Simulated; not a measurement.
Geometry (Å), basis def2-TZVP:
```xyz
2

C     -0.03170     0.02873     0.62147
H     -0.00323     0.00620    -0.57844
```

Output of a run of the program:

```
Functional definition: B3LYP
integrals: 0.00 GiB planned
224 factors; their error is unknown
mean field: 0.06 GiB planned
mean field evaluation 1: about -1036.0248 eV, gradient 1.4e1 eV
mean field evaluation 2: about -1036.3733 eV, gradient 7.3e0 eV
mean field evaluation 4: about -1036.5208 eV, gradient 3.8e-2 eV
mean field evaluation 8: about -1036.5043 eV, gradient 9.7e-5 eV
mean field -1036.50424771 eV, -38.0908285357 hartree, gradient 1.7e-6 eV, S^2 0.000000; 0 other end points of the search recorded, 0 dependent functions left out
the calculation of the forces begins
reference -1036.50439485 eV, -38.0908339427 hartree; 3, 3 occupied and 34, 34 virtual orbitals, 224 factors
relax step   1: F+E_penalty+E_count = -1036.51585988 eV  Δ(F+E_penalty+E_count) = +0.000e0 eV  max|allowed force component| = 1.415e0 eV/Å  Δτ_max = 0.0000 Å  (21 SCF iters, accepted)
these checks for a lower state are left out or cut short: starts, cluster_reference, orbital_swaps, neighbouring_geometries, increment
integrals: 0.00 GiB planned
224 factors; their error is unknown
mean field: 0.06 GiB planned
mean field evaluation 16: about -1036.5463 eV, gradient 3.3e-1 eV
mean field -1036.54650266 eV, -38.0923813764 hartree, gradient 6.3e-6 eV, S^2 0.000000; 0 other end points of the search recorded, 0 dependent functions left out
the calculation of the forces begins
reference -1036.54664873 eV, -38.0923867443 hartree; 3, 3 occupied and 34, 34 virtual orbitals, 224 factors
relax step   2: F+E_penalty+E_count = -1036.55808351 eV  Δ(F+E_penalty+E_count) = -4.222e-2 eV  max|allowed force component| = 4.995e-1 eV/Å  Δτ_max = 0.0216 Å  (26 SCF iters, accepted)
these checks for a lower state are left out or cut short: starts, cluster_reference, orbital_swaps, neighbouring_geometries, increment
integrals: 0.00 GiB planned
224 factors; their error is unknown
mean field: 0.06 GiB planned
mean field -1036.55146249 eV, -38.0925636467 hartree, gradient 5.8e-6 eV, S^2 0.000000; 0 other end points of the search recorded, 0 dependent functions left out
the calculation of the forces begins
reference -1036.55160766 eV, -38.0925689816 hartree; 3, 3 occupied and 34, 34 virtual orbitals, 224 factors
relax step   3: F+E_penalty+E_count = -1036.56303460 eV  Δ(F+E_penalty+E_count) = -4.951e-3 eV  max|allowed force component| = 6.084e-2 eV/Å  Δτ_max = 0.0110 Å  (26 SCF iters, accepted)
these checks for a lower state are left out or cut short: starts, cluster_reference, orbital_swaps, neighbouring_geometries, increment
integrals: 0.00 GiB planned
224 factors; their error is unknown
mean field: 0.06 GiB planned
mean field evaluation 32: about -1036.5514 eV, gradient 3.3e-1 eV
mean field -1036.55152941 eV, -38.0925661058 hartree, gradient 5.9e-6 eV, S^2 0.000000; 0 other end points of the search recorded, 0 dependent functions left out
the calculation of the forces begins
reference -1036.55167469 eV, -38.0925714448 hartree; 3, 3 occupied and 34, 34 virtual orbitals, 224 factors
relax step   4: F+E_penalty+E_count = -1036.56310234 eV  Δ(F+E_penalty+E_count) = -6.774e-5 eV  max|allowed force component| = 6.548e-3 eV/Å  Δτ_max = 0.0013 Å  (28 SCF iters, accepted)
these checks for a lower state are left out or cut short: starts, cluster_reference, orbital_swaps, neighbouring_geometries, increment
integrals: 0.00 GiB planned
224 factors; their error is unknown
mean field: 0.06 GiB planned
mean field -1036.55153029 eV, -38.0925661382 hartree, gradient 5.9e-6 eV, S^2 0.000000; 0 other end points of the search recorded, 0 dependent functions left out
the calculation of the forces begins
reference -1036.55167556 eV, -38.0925714769 hartree; 3, 3 occupied and 34, 34 virtual orbitals, 224 factors
relax step   5: F+E_penalty+E_count = -1036.56310314 eV  Δ(F+E_penalty+E_count) = -8.010e-7 eV  max|allowed force component| = 1.649e-5 eV/Å  Δτ_max = 0.0001 Å  (28 SCF iters, accepted)
integrals: 0.00 GiB planned
224 factors; their error is unknown
mean field: 0.06 GiB planned
mean field -1036.55153029 eV, -38.0925661382 hartree, gradient 5.9e-6 eV, S^2 0.000000; 1 other end points of the search recorded, 0 dependent functions left out
the calculation of the forces begins
reference -1036.55167556 eV, -38.0925714769 hartree; 3, 3 occupied and 34, 34 virtual orbitals, 224 factors
Total energy: -1036.56324841 eV, -38.0929967713 hartree
Atom 0 at    -0.030951     0.028137     0.590013 Å, force     0.000000    -0.000000    -0.000016 eV/Å
Atom 1 at    -0.003975     0.006790    -0.546980 Å, force    -0.000000     0.000000     0.000016 eV/Å
Dipole moment:     0.007170    -0.005674    -0.302200 e Å
```

Question: Write an input that produces this run.

Answer: This is not unique; one that fits is 
Input:
```yaml
crystal:
  periodic: [false, false, false]
  atoms:
    - {symbol: C, position_ang: [-0.03169743, 0.02872802, 0.62147255]}
    - {symbol: H, position_ang: [-0.00322831, 0.00619978, -0.57843978]}
basis:
  gaussian:
    orbitals: def2-TZVP
hamiltonian:
  xc: b3lyp
  dispersion: d3bj
total_charge: 1
relax: {f_tol: 0.002, max_steps: 150}
```
